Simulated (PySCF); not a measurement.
## C6H6: core ionisation energies

Compound: C₆H₆.
SMILES with atom numbers: `[cH:1]1[cH:2][cH:3][cH:4][cH:5][cH:6]1`

Theory: delta-SCF UKS SCAN, pcX-3 on the ionised atom, pcseg-2 elsewhere, spin-free X2C in PySCF 2.14.0. These are vertical core ionisation energies against the vacuum level, from separate self-consistent calculations with and without the core hole.

Task: What binding energy does each computed site have?

Result: 
```csv
atom(s),environment,level,binding energy (eV),count
C1 (×6),aromatic CH carbon,C 1s,290.14,6
```

Task: What is the longest wavelength that can ionise C 1s of C1 (×6) vertically?

Result: λ = hc/E = 12398.42 eV Å / 290.14 eV = 42.733 Å.

Task: Which photon energy gives electrons from C 1s of C1 (×6) a kinetic energy of 20 eV, and what is their de Broglie wavelength?

Result: hν = 290.14 + 20 = 310.14 eV, recoil neglected; λ = 12.264 Å/√(E/eV) = 2.74 Å.

Atoms equivalent by their bonding share one computed value, that of the first of them. Isolated species at its PBE0-D3(BJ)/def2-TZVP geometry, gas phase.

Timing: the PySCF run behind this (12 atoms in its input) took 44 s of wall time on 2 threads of AMD EPYC, with a peak memory of 1.2 GiB. The host was shared with other jobs.
